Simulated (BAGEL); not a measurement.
**H4MgN2 (SMILES [NH2][Mg][NH2]): HF/6-31G(d) (density fitting with qzvpp-jkfit, spherical functions)**

What is the energy change on altering one bond length of H4MgN2 at HF/6-31G* (density fitting with qzvpp-jkfit, spherical functions)? 

The calculation is run with BAGEL 1.2.2.

## (1) The molecule

The species is H4MgN2 (7 atoms), typed as a singlet with charge 0. As SMILES, `[NH2][Mg][NH2]`. The coordinates come from a PBE0-D4/def2-TZVP relaxation.

Bond lengths: N1–Mg2 1.886 Å, Mg2–N3 1.886 Å, N1–H4 1.009 Å, N1–H5 1.009 Å, N3–H6 1.009 Å, N3–H7 1.009 Å. Angles: N1–Mg2–N3 180.0°, Mg2–N1–H4 126.5°, Mg2–N1–H5 126.5°, Mg2–N3–H6 126.5°, Mg2–N3–H7 126.5°, H4–N1–H5 107.1°, H6–N3–H7 107.1°.

## (2) The energy at HF/6-31G(d) (density fitting with qzvpp-jkfit, spherical functions)

File input.json:

```json
{ "bagel" : [

{
  "title" : "molecule",
  "basis" : "6-31gs.json",
  "df_basis" : "qzvpp-jkfit",
  "angstrom" : true,
  "geometry" : [
    { "atom" : "N", "xyz" : [      -1.567200,      -0.033600,      -1.042200 ] },
    { "atom" : "Mg", "xyz" : [       0.008800,      -0.009600,      -0.006700 ] },
    { "atom" : "N", "xyz" : [       1.584700,       0.014200,       1.029100 ] },
    { "atom" : "H", "xyz" : [      -2.312000,      -0.711700,      -0.984600 ] },
    { "atom" : "H", "xyz" : [      -1.824400,       0.629300,      -1.757900 ] },
    { "atom" : "H", "xyz" : [       2.457500,      -0.438600,       0.803100 ] },
    { "atom" : "H", "xyz" : [       1.713700,       0.482100,       1.913500 ] }
  ]
},

{
  "title" : "hf"
},

{
  "title" : "print",
  "file" : "orbitals.molden",
  "orbitals" : true
}

]}
```

The basis set 6-31G* is read from a file made from the Basis Set Exchange's data (not shown).

On the command line:

```
$ BAGEL_NUM_THREADS=1 BAGEL input.json > input.out
```

The log of the run:

```text
* using 1 threads per process

  ===============================================================
  ===============================================================

  *** Geometry ***

  { "atom" : "N", "xyz" : [     -2.961579,     -0.063495,     -1.969473 ] },
  { "atom" : "Mg", "xyz" : [      0.016630,     -0.018141,     -0.012661 ] },
  { "atom" : "N", "xyz" : [      2.994649,      0.026834,      1.944717 ] },
  { "atom" : "H", "xyz" : [     -4.369047,     -1.344918,     -1.860624 ] },
  { "atom" : "H", "xyz" : [     -3.447616,      1.189205,     -3.321950 ] },
  { "atom" : "H", "xyz" : [      4.644002,     -0.828834,      1.517639 ] },
  { "atom" : "H", "xyz" : [      3.238424,      0.911037,      3.615991 ] },

  Number of auxiliary basis functions:      338

  Since a DF basis is specified, we compute 2- and 3-index integrals:
    o Being stored without compression. Storage requirement is 0.008 GB

  Number of basis functions:       54
  Number of electrons      :       30

    * METHOD: MOLECULE                             0.09

  *** RHF ***

  === Nuclear Repulsion ===
    82.8153583045

      * DIIS with orbital gradients will be used.

  === RHF iteration (6-31gs.json) ===
      0       -310.53211220          0.03738081           0.02
      1       -310.71991123          0.02380088           0.01
      2       -310.83446946          0.00165779           0.01
      3       -310.83549772          0.00028579           0.01
      4       -310.83554913          0.00007518           0.01
      5       -310.83555345          0.00002033           0.01
      6       -310.83555378          0.00000355           0.01
      7       -310.83555379          0.00000063           0.01
      8       -310.83555379          0.00000021           0.01
      9       -310.83555379          0.00000008           0.01
     10       -310.83555379          0.00000001           0.01
     11       -310.83555379          0.00000000           0.01
    * SCF iteration converged.

    * Permanent dipole moment:
           (    0.000014,    -0.000193,     0.000170) a.u.

    * METHOD: HF                                   0.24

    * METHOD: PRINT                                0.01

  ===============================================================
```

Run time: 0.59 s. Hardware: 1 thread of AMD EPYC 7B13 (Zen 3), shared host; peak memory 0.08 GiB.

## (3) The distorted shape at the same level

File input.json:

```json
{ "bagel" : [

{
  "title" : "molecule",
  "basis" : "6-31gs.json",
  "df_basis" : "qzvpp-jkfit",
  "angstrom" : "true",
  "geometry" : [
    { "atom" : "N", "xyz" : [      -2.827986,      -0.052800,      -1.870591 ] },
    { "atom" : "Mg", "xyz" : [       0.008800,      -0.009600,      -0.006700 ] },
    { "atom" : "N", "xyz" : [       1.584700,       0.014200,       1.029100 ] },
    { "atom" : "H", "xyz" : [      -3.572786,      -0.730900,      -1.812991 ] },
    { "atom" : "H", "xyz" : [      -3.085186,       0.610100,      -2.586291 ] },
    { "atom" : "H", "xyz" : [       2.457500,      -0.438600,       0.803100 ] },
    { "atom" : "H", "xyz" : [       1.713700,       0.482100,       1.913500 ] }
  ]
},

{
  "title" : "hf"
},

{
  "title" : "print",
  "file" : "orbitals.molden",
  "orbitals" : "true"
}

]}
```

The basis set 6-31G* is read from a file made from the Basis Set Exchange's data (not shown).

On the command line:

```
$ BAGEL_NUM_THREADS=1 BAGEL input.json > input.out
```

The log of the run:

```text
* using 1 threads per process

  ===============================================================
  ===============================================================

  *** Geometry ***

  { "atom" : "N", "xyz" : [     -5.344119,     -0.099778,     -3.534905 ] },
  { "atom" : "Mg", "xyz" : [      0.016630,     -0.018141,     -0.012661 ] },
  { "atom" : "N", "xyz" : [      2.994649,      0.026834,      1.944717 ] },
  { "atom" : "H", "xyz" : [     -6.751587,     -1.381201,     -3.426056 ] },
  { "atom" : "H", "xyz" : [     -5.830157,      1.152922,     -4.887382 ] },
  { "atom" : "H", "xyz" : [      4.644002,     -0.828834,      1.517639 ] },
  { "atom" : "H", "xyz" : [      3.238424,      0.911037,      3.615991 ] },

  Number of auxiliary basis functions:      338

  Since a DF basis is specified, we compute 2- and 3-index integrals:
    o Being stored without compression. Storage requirement is 0.008 GB

  Number of basis functions:       54
  Number of electrons      :       30

    * METHOD: MOLECULE                             0.10

  *** RHF ***

  === Nuclear Repulsion ===
    67.7044880504

      * DIIS with orbital gradients will be used.

  === RHF iteration (6-31gs.json) ===
      0       -310.27604424          0.03933880           0.02
      1       -309.76613354          0.04740446           0.01
      2       -310.57734483          0.01695494           0.01
      3       -310.64088678          0.00777831           0.01
      4       -310.66317897          0.00288158           0.01
      5       -310.66925391          0.00074765           0.01
      6       -310.66993105          0.00034899           0.01
      7       -310.67014733          0.00011647           0.01
      8       -310.67017189          0.00004542           0.01
      9       -310.67017413          0.00001501           0.01
     10       -310.67017424          0.00000336           0.01
     11       -310.67017425          0.00000085           0.01
     12       -310.67017425          0.00000014           0.01
     13       -310.67017425          0.00000007           0.01
     14       -310.67017425          0.00000006           0.01
     15       -310.67017425          0.00000005           0.01
     16       -310.67017425          0.00000003           0.02
     17       -310.67017425          0.00000002           0.02
     18       -310.67017425          0.00000001           0.01
    * SCF iteration converged.

    * Permanent dipole moment:
           (   -2.028073,    -0.030955,    -1.332234) a.u.

    * METHOD: HF                                   0.34

    * METHOD: PRINT                                0.01

  ===============================================================
```

Run time: 0.69 s. Hardware: 1 thread of AMD EPYC 7B13 (Zen 3), shared host; peak memory 0.08 GiB.

## (4) Results

At HF/6-31G* (density fitting with qzvpp-jkfit, spherical functions):

| quantity | value |
| --- | --- |
| first shape: total energy | -310.83555 Eh |
| first shape: dipole moment | 0.00 D |
| first shape: HOMO energy | -9.28 eV |
| first shape: LUMO energy | 1.81 eV |
| first shape: HOMO–LUMO gap | 11.09 eV |
| distorted shape: total energy | -310.67017 Eh |
| distorted shape: dipole moment | 6.17 D |
| distorted shape: HOMO energy | -6.80 eV |
| distorted shape: LUMO energy | -0.41 eV |
| distorted shape: HOMO–LUMO gap | 6.38 eV |
| energy change with the N1–Mg2 bond stretched from 1.886 to 3.395 Å | 4.500 eV |

One bond (distorted shape) is far stretched, which a spin-restricted single reference describes badly; a broken-symmetry solution may lie lower. With the N1–Mg2 bond stretched from 1.886 to 3.395 Å the energy rises by 4.50 eV (434 kJ/mol). The first shape isn't relaxed at this level, so the change isn't measured from a minimum. A restricted reference can't describe the breaking bond well at this length.
